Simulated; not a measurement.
InAgO2 (R-3m, No. 166) was calculated with PBE (PAW).

Settings: plane-wave cutoff 520 eV, 12×12×12 k mesh, Fermi–Dirac smearing 0.01 eV, no spin polarisation, scalar-relativistic PAW data made under PBE.

Cell (measured lattice):

```
CELL_PARAMETERS angstrom
      1.63840     0.94593     6.29263
     -1.63840     0.94593     6.29263
      0.00000    -1.89186     6.29263
ATOMIC_POSITIONS crystal
  Ag 0.00000 0.00000 0.00000
  O  0.11000 0.11000 0.11000
  O  0.89000 0.89000 0.89000
  In 0.50000 0.50000 0.50000
```

Task: Estimate the band gap and smallest direct gap on the k points sampled that the calculation returns.

Result: 
* **band gap**: 0.37 eV
* **smallest direct gap on the k points sampled**: 1.10 eV

Note: cell and atoms aren't relaxed at this level (largest force component 0.22 eV/Å, pressure 5.9 GPa).

Spin–orbit coupling is not included.

Static lattice: no zero-point or thermal effects.

It cost about 22 core-seconds (a rough figure) of CPU time.
